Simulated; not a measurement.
Born–Oppenheimer molecular dynamics of AlH5O (7 atoms, charge 0, multiplicity 1). It goes on from the last frame of an earlier run, with new velocities.

Method: RKS PBE/def2-SVP.

* ensemble: NVE (velocity Verlet)
* time step: 1 fs
* steps asked: 166
* starting velocities drawn for: 300 K
* seed: 595430

First frame:

```xyz
7
Properties=species:S:1:pos:R:3
O -0.168 -1.199 -0.163
Al 0.152 0.885 -0.148
H -0.821 -1.361 0.552
H 0.579 -1.794 -0.017
H 0.348 1.053 -1.707
H -1.319 1.242 0.440
H 1.337 1.001 0.948
```

Task: What does the run give?

Result: All steps were run.

```json
{
  "steps done": "166",
  "time covered": "166 fs",
  "mean temperature over the second half": "193 K",
  "spread of the potential energy over the second half": "4.5 meV per atom",
  "mean potential energy of the second half above the start": "10.1 meV per atom"
}
```

The conserved energy stayed within 0.44 meV per atom of its start (net change 0.33 meV per atom), so the integration is sound. A run of 0.17 ps of so small a system gives no equilibrium averages.

Task: What happens to the structure?

Result: The same pairs are bonded in the first frame and the last. Pairs count as bonded within 1.25 times the sum of covalent radii (0.12 Å more for H–H). The details hang on the random start.

Task: How do temperature and energy run in time?

Result: 
```tsv
time (fs)	T (K)	potential energy less start (eV)	conserved less start (meV/atom)
0	300	0.000	0.00
5	184	0.077	0.33
10	140	0.106	0.34
15	78	0.146	0.41
20	209	0.060	0.14
25	211	0.058	0.10
30	180	0.078	0.06
35	107	0.126	0.16
40	159	0.093	0.30
45	277	0.017	0.31
50	280	0.015	0.27
55	201	0.065	0.15
60	106	0.127	0.21
65	202	0.064	0.09
70	222	0.052	0.20
75	190	0.073	0.28
80	108	0.127	0.37
85	214	0.057	0.19
90	299	0.001	0.08
95	266	0.023	0.14
100	149	0.099	0.24
105	102	0.130	0.34
110	181	0.079	0.29
115	192	0.072	0.28
120	196	0.068	0.07
125	131	0.110	0.11
130	175	0.082	0.15
135	218	0.055	0.29
140	248	0.036	0.32
145	208	0.062	0.32
150	173	0.084	0.26
155	196	0.067	0.04
160	187	0.073	0.06
165	166	0.088	0.15
```

The run took 2.7 min on 1 thread of Arm Neoverse V2, with other jobs on the host, peak memory 0.091 GiB.
